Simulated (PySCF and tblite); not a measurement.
Values are calculated unless marked as measured or tabulated.
## Conformers and averaged properties: C4H8, numbered as in [CH2:1]=[CH:2][CH2:3][CH3:4]

Search: ETKDG and KDG, MMFF94s, GFN2-xTB, 90 starts; geometries at PBE0-D3(BJ)/def2-SVP. Free energies are PBE0-D3(BJ)/def2-TZVP (IEF-PCM, chloroform) single points with GFN2-xTB rigid-rotor and vibrational terms (modes under about 100 cm⁻¹ blended into free rotors). Symmetry numbers and mirror images are counted. Conformers within 3 kcal/mol (GFN2-xTB free energy) were kept, 8 at most. GIAO shieldings: WP04/pcSseg-1 (IEF-PCM, chloroform). Couplings: B3LYP/pcJ-1 (gas phase; spin-dipole term only for pairs with B, N, F, Si or P). Couplings are for ¹³C, ¹H. Shifts are against TMS (¹H), TMS (¹³C) at the same level; of two unlike H on one atom, a is the less shielded. Programs: PySCF with density fitting and tblite.

Torsions listed: C1–C2–C3–C4. Of a mirror pair one member is shown.

```tsv
conformer	shape	symmetry	E(GFN2) kcal/mol	E(DFT) kcal/mol	G(298.15 K) kcal/mol	weight %	dipole D
1	-120°	C1 (pair)	0.00	0.08	0.00	70.1	0.54
2	0°	Cs	0.61	0.00	0.51	29.9	0.65
```

Weights (%) against temperature:

```
 T (K)     1     2  S(mix) cal/mol/K
   250  70.3  29.7              2.18
273.15  70.2  29.8              2.18
298.15  70.1  29.9              2.18
323.15  70.0  30.0              2.18
373.15  69.8  30.2              2.18
```

Averaged shifts at 298.15 K. ¹H: 5.80 (H2, 1H), 5.03 (H1a, 1H), 4.98 (H1b, 1H), 1.98 (H3, 2H), 1.03 (H4, 3H) ppm. ¹³C: 149.5 (C2), 119.5 (C1), 32.7 (C3), 16.9 (C4) ppm.

Averaged couplings (Hz): ¹J(C1,C2) 77.0, ¹J(C1,H1b) 168.3, ¹J(C1,H1a) 163.7, ²J(C1,H2) 0.9, ³J(C1,H3) 6.9, ¹J(C2,C3) 44.9, ²J(H1b,C2) -0.7, ²J(H1a,C2) -1.4, ¹J(C2,H2) 157.6, ²J(C2,H3) -6.5, ³J(C2,H4) 5.7, ¹J(C3,C4) 36.9, ³J(H1b,C3) 12.1, ³J(H1a,C3) 7.4, ²J(H2,C3) 5.6, ¹J(C3,H3) 130.9, ²J(C3,H4) -3.5, ⁴J(H1b,C4) -1.0, ⁴J(H1a,C4) -1.2, ³J(H2,C4) 4.2, ²J(H3,C4) -4.3, ¹J(C4,H4) 132.9, ²J(H1b,H1a) 2.2, ³J(H1b,H2) 11.4, ⁴J(H1b,H3) -2.0, ³J(H1a,H2) 18.1, ⁴J(H1a,H3) -2.3, ³J(H2,H3) 7.2, ²J(H3,H3) -17.1, ³J(H3,H4) 8.3, ²J(H4,H4) -13.9.

Coordinates of conformer 1 (Å):

```xyz
12

C     1.891    0.105    0.602
C     0.829   -0.490    0.057
C    -0.248    0.197   -0.722
C    -1.630    0.030   -0.097
H     2.639   -0.459    1.166
H     2.055    1.184    0.500
H     0.706   -1.573    0.191
H    -0.266   -0.216   -1.747
H    -0.004    1.267   -0.823
H    -1.662    0.466    0.913
H    -2.405    0.522   -0.705
H    -1.903   -1.034   -0.007
```

Coordinates of conformer 2 (Å):

```xyz
12

C     1.561    0.727   -0.392
C     1.032   -0.452   -0.064
C    -0.399   -0.866   -0.221
C    -1.329    0.173   -0.820
H     2.623    0.933   -0.237
H     0.963    1.532   -0.827
H     1.692   -1.215    0.369
H    -0.776   -1.180    0.770
H    -0.425   -1.789   -0.829
H    -1.362    1.086   -0.205
H    -1.008    0.465   -1.832
H    -2.356   -0.215   -0.895
```

Shifts are unscaled: against experiment ¹³C can be off by 15 ppm or more and ¹H by 0.8 ppm.

Search and properties took 47 s on 1 thread of Arm Neoverse V2 (shared host) (rough), launched as `OMP_NUM_THREADS=1 python ens_run.py task.json out`.
